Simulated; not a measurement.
Input file:

```yaml
crystal:
  periodic: [false, false, false]
  atoms:
    - {symbol: C, position_ang: [0.000000, 0.006088, 1.489715]}
    - {symbol: Na, position_ang: [0.000000, -0.045475, -0.868895]}
    - {symbol: H, position_ang: [0.000000, 0.964678, 2.066779]}
basis:
  gaussian: {orbitals: cc-pVDZ}
magnetization: {spin_polarized: false}
hamiltonian: {xc: {name: PBE}}
correlation: {method: ccsd, electrons: valence, diis_vectors: 4}
```

```sh
$ dft run in.yaml --threads 1 --pin off --events-out ev --progress --plain --max-ram 2393MiB
```

Log:

```
344 factors; integrals over basis functions are off by at most 7.7e-4 eV
mean field evaluation 1: about -5454.3053 eV, gradient 3.5e1 eV
mean field evaluation 2: about -5454.3030 eV, gradient 3.5e1 eV
mean field evaluation 4: about -5457.6857 eV, gradient 9.9e0 eV
mean field evaluation 8: about -5458.0923 eV, gradient 7.6e0 eV
mean field evaluation 16: about -5459.2490 eV, gradient 8.1e-3 eV
mean field evaluation 32: about -5459.2489 eV, gradient 2.0e-6 eV
mean field evaluation 64: about -5458.3874 eV, gradient 1.2e-3 eV
mean field evaluation 96: about -5458.3884 eV, gradient 6.9e-2 eV
mean field -5459.24891954 eV, -200.6236973814 hartree, gradient 2.2e-6 eV, S^2 0.000000; 5 other end points of the search recorded, 0 dependent functions left out; unrestricted orbitals would lower it
unrestricted determinant -5446.54751001 eV, -200.1569291903 hartree, S^2 1.0019
2 core orbitals not correlated: weight in the atoms' cores, before any rotation towards them, 1.000 or more for the frozen orbitals, at most 0.000 for the correlated occupied ones
reference -5445.01471935 eV, -200.1006001727 hartree; 7, 7 occupied and 28, 28 virtual orbitals, 344 factors
second order -3.57560327 eV of doubles, -0.26938876 eV of singles
cycle   1  -3.98969886 eV  change   -1.6e-1 eV  update   1.2e-1
cycle   2  -4.14140082 eV  change   -1.5e-1 eV  update   8.8e-2
cycle   3  -4.28444869 eV  change   -1.4e-1 eV  update   2.4e-2
cycle   4  -4.30243911 eV  change   -1.8e-2 eV  update   1.3e-2
cycle   5  -4.30697442 eV  change   -4.5e-3 eV  update   8.9e-3
cycle   6  -4.30959614 eV  change   -2.6e-3 eV  update   6.2e-3
cycle   7  -4.31388789 eV  change   -4.3e-3 eV  update   3.9e-3
cycle   8  -4.31361130 eV  change    2.8e-4 eV  update   2.2e-3
cycle   9  -4.31603527 eV  change   -2.4e-3 eV  update   1.4e-3
cycle  10  -4.31623397 eV  change   -2.0e-4 eV  update   6.8e-4
cycle  11  -4.31667251 eV  change   -4.4e-4 eV  update   3.7e-4
cycle  12  -4.31689867 eV  change   -2.3e-4 eV  update   2.0e-4
cycle  13  -4.31698355 eV  change   -8.5e-5 eV  update   1.3e-4
cycle  14  -4.31706507 eV  change   -8.2e-5 eV  update   7.4e-5
cycle  15  -4.31704876 eV  change    1.6e-5 eV  update   4.7e-5
cycle  16  -4.31707806 eV  change   -2.9e-5 eV  update   3.8e-5
cycle  17  -4.31706652 eV  change    1.2e-5 eV  update   2.1e-5
cycle  18  -4.31707933 eV  change   -1.3e-5 eV  update   1.5e-5
cycle  19  -4.31708933 eV  change   -1.0e-5 eV  update   7.9e-6
cycle  20  -4.31709441 eV  change   -5.1e-6 eV  update   4.5e-6
Total energy: -5449.33181376 eV, -200.2592504660 hartree
```

Ran on 1 thread of Intel Xeon, shared host: 3 s wall, 0.14 GiB peak host memory.
